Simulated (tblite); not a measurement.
# SiPH5 (SMILES [SiH3]P): GFN2-xTB

What is the energy difference between two shapes of SiPH5 at GFN2-xTB? 

Program for the calculation: tblite 0.8.0.

6 further runs of the same task are left out: 1 for a known fault of the program, 5 set aside as unsound or not needed.

## Step 1: The system as given

SiPH5 has 7 atoms, charge 0, and is taken as a singlet. SMILES: `[SiH3]P`. The coordinates come from a GFN2-xTB relaxation.

Bond lengths: Si1–P2 2.234 Å, Si1–H3 1.462 Å, Si1–H4 1.462 Å, Si1–H5 1.465 Å, P2–H6 1.383 Å, P2–H7 1.383 Å. Angles: Si1–P2–H6 95.7°, Si1–P2–H7 95.8°, P2–Si1–H3 106.9°, P2–Si1–H4 106.8°, P2–Si1–H5 113.1°, H6–P2–H7 92.2°, H3–Si1–H4 111.1°, H3–Si1–H5 109.5°, H4–Si1–H5 109.5°.

## Step 2: Energy and one-electron properties at GFN2-xTB

calc.py

```python
import json
import numpy as np
from tblite.interface import Calculator

symbols = ["Si", "P", "H", "H", "H", "H", "H"]
numbers = np.array([14, 15, 1, 1, 1, 1, 1])
positions = np.array([  # bohr
    [-1.210993, -0.683230, -0.748180],
    [2.005585, -0.017234, 1.904239],
    [-3.449695, -1.139391, 0.805666],
    [-0.564877, -2.918361, -2.238626],
    [-1.682820, 1.453029, -2.444663],
    [1.256063, 2.381508, 2.621277],
    [3.646718, 0.923679, 0.100269],
])

tb = Calculator("GFN2-xTB", numbers, positions, charge=0, uhf=0)
tb.add("bond-orders")
tb.add("molecular-multipoles")
wfn = tb.singlepoint()

thr = 0.3
print(f"Total energy: {wfn.get('energy') * 27.211386:.8f} eV")
eps = np.atleast_2d(wfn.get("orbital-energies")) * 27.211386
occ = np.atleast_2d(wfn.get("orbital-occupations"))
filled = occ.sum(axis=0) if eps.shape[0] == 1 else occ[0]
homo = np.nonzero(filled > 0.5)[0].max()
print("  MO   occupation   energy/eV")
for i in range(max(0, homo - 4), min(eps.shape[1], homo + 5)):
    print(f"{i + 1:4d} {filled[i]:10.4f} {eps[0, i]:12.4f}")
mu = wfn.get("dipole") * 2.541746
print(f"Dipole moment: {np.linalg.norm(mu):.4f} D, components " + " ".join(f"{c:.4f}" for c in mu))
q = wfn.get("charges")
print("atom     charge    atomic energy/Eh")
for i, (s, e) in enumerate(zip(symbols, wfn.get("energies"))):
    print(f"{s:<2}{i + 1:<3} {q[i]:9.4f} {e:14.6f}")
bo = wfn.get("bond-orders")
bo = bo[..., 0] if bo.ndim == 3 else bo
print("Wiberg-Mayer bond orders above {}:".format(thr))
for i in range(len(symbols)):
    for k in range(i):
        if bo[i, k] > thr:
            print(f"  {symbols[k]}{k + 1}-{symbols[i]}{i + 1}  {bo[i, k]:.3f}")
print("traceless quadrupole (xx xy yy xz yz zz, e bohr^2):", np.round(wfn.get("quadrupole"), 4))
out = {k: np.asarray(wfn.get(k)).tolist() for k in ("energy", "gradient", "charges", "dipole", "orbital-energies", "orbital-occupations", "bond-orders", "energies", "quadrupole")}
out.update(symbols=symbols, positions=(positions * 0.529177210903).tolist())
json.dump(out, open("results.json", "w"))
```

Started as:

```
$ python calc.py
```

Output:

```text
------------------------------------------------------------
  cycle        total energy    energy error   density error
------------------------------------------------------------
      1     -6.699063219463  -6.7546215E+00   2.6871466E-01
      2     -6.785662781499  -8.6599562E-02   8.1252380E-02
      3     -6.787580632960  -1.9178515E-03   6.0645927E-02
      4     -6.787942173647  -3.6154069E-04   1.9785789E-02
      5     -6.787801928318   1.4024533E-04   2.2403878E-02
      6     -6.788097611653  -2.9568333E-04   4.6821183E-03
      7     -6.788108382025  -1.0770372E-05   1.8819729E-03
      8     -6.788110742415  -2.3603904E-06   5.8505185E-04
      9     -6.788110829196  -8.6780781E-08   3.1806937E-04
     10     -6.788110937973  -1.0877775E-07   6.2616118E-05
     11     -6.788110938337  -3.6401104E-10   2.8035526E-05
     12     -6.788110938871  -5.3356430E-10   5.4900127E-06
------------------------------------------------------------

 total:                                   0.003 sec
Total energy: -184.71390697 eV
  MO   occupation   energy/eV
   3     2.0000     -12.7455
   4     2.0000     -12.2686
   5     2.0000     -12.0161
   6     2.0000     -11.7474
   7     2.0000     -10.4777
   8     0.0000      -5.7102
   9     0.0000      -5.6712
  10     0.0000      -5.1903
  11     0.0000      -5.0889
Dipole moment: 1.6067 D, components -0.8414 0.6838 -1.1858
atom     charge    atomic energy/Eh
Si1      0.4523      -1.680179
P 2     -0.2821      -2.687703
H 3     -0.0793      -0.499019
H 4     -0.0795      -0.499057
H 5     -0.0687      -0.494833
H 6      0.0286      -0.463691
H 7      0.0287      -0.463630
Wiberg-Mayer bond orders above 0.3:
  Si1-P2  0.975
  Si1-H3  0.885
  Si1-H4  0.885
  Si1-H5  0.884
  P2-H6  0.978
  P2-H7  0.978
traceless quadrupole (xx xy yy xz yz zz, e bohr^2): [-0.3597  1.5938  1.7369 -5.6833  1.6672 -1.3772]
```

Run time: 0.16 s. Hardware: 1 thread of Arm Neoverse V1, shared host.

Atomic charges (e):

```
atom  Mulliken
 Si1    +0.452
  P2    -0.282
  H3    -0.079
  H4    -0.079
  H5    -0.069
  H6    +0.029
  H7    +0.029
```

## Step 3: The distorted shape: the energy at GFN2-xTB

input.xyz

```xyz
7

Si    -0.658102    -0.340604    -0.367096
P      1.066230     0.019845     1.025730
H     -1.802365    -0.618519     0.452885
H     -0.298040    -1.531542    -1.217623
H     -0.875278     0.764883    -1.301330
H      0.657560     1.290562     1.412855
H      1.913818     0.502820     0.040563
```

run.py

```python
import json
import numpy as np
from ase.io import read
from tblite.ase import TBLite
from ase.units import kcal, mol as mol_
from ase.units import Debye

system = read("input.xyz")
start = system.get_positions()

system.calc = TBLite(method="GFN2-xTB", accuracy=0.1, mixer_damping=0.8)
print(f"Potential energy: {system.get_potential_energy() / (kcal / mol_):.6f} kcal/mol")
print(f"Dipole: {np.linalg.norm(system.get_dipole_moment()) / Debye:.4f} D")
for a, q in zip(system, system.get_charges()):
    print(f"{a.symbol}{a.index + 1} {q:+.4f}")
json.dump(dict(energy=system.get_potential_energy(), forces=system.get_forces().tolist(), dipole=system.get_dipole_moment().tolist(), charges=system.get_charges().tolist(),
               symbols=system.get_chemical_symbols(), start=start.tolist(), final=system.positions.tolist()), open("results.json", "w"))
```

Started as:

```
$ python run.py
```

Output:

```text
------------------------------------------------------------
  cycle        total energy    energy error   density error
------------------------------------------------------------
      1     -6.696307333137  -6.7500048E+00   2.6981066E-01
      2     -6.511166675541   1.8514066E-01   3.7424399E-01
      3     -6.773468778853  -2.6230210E-01   1.1702780E-01
      4     -6.781319145139  -7.8503663E-03   7.0481697E-02
      5     -6.785592187791  -4.2730427E-03   3.5301308E-02
      6     -6.786928009515  -1.3358217E-03   6.9594076E-03
      7     -6.786961626502  -3.3616987E-05   9.1593716E-04
      8     -6.786961735064  -1.0856230E-07   6.1868500E-04
      9     -6.786961866435  -1.3137061E-07   1.1076198E-04
     10     -6.786961869537  -3.1024365E-09   3.0749988E-05
     11     -6.786961872572  -3.0353968E-09   6.4454912E-06
     12     -6.786961872579  -6.4028782E-12   2.7200251E-06
     13     -6.786961872588  -9.1180397E-12   2.4899008E-07
------------------------------------------------------------

 total:                                   0.003 sec
Potential energy: -4258.882874 kcal/mol
Dipole: 1.6533 D
Si1 +0.4530
P2 -0.2778
H3 -0.0705
H4 -0.0906
H5 -0.0676
H6 +0.0271
H7 +0.0264
```

It took 0.69 s on 1 thread of Arm Neoverse V1, shared host.

## Step 4: What came out

Level: GFN2-xTB.

| quantity | value |
| --- | --- |
| first shape: total energy | -6.78811 Eh |
| first shape: dipole moment | 1.61 D |
| first shape: HOMO energy | -10.48 eV |
| first shape: LUMO energy | -5.71 eV |
| first shape: HOMO–LUMO gap | 4.77 eV |
| first shape: largest force on an atom | 0.035 eV/Å |
| distorted shape: total energy | -6.78696 Eh |
| distorted shape: dipole moment | 1.65 D |
| distorted shape: largest force on an atom | 1.126 eV/Å |
| energy change with the atoms displaced | 0.031 eV |

With the atoms displaced the energy rises by 0.03 eV (0.7 kcal/mol). Mulliken charges (distorted shape) run from -0.28 on P2 to +0.45 on Si1.
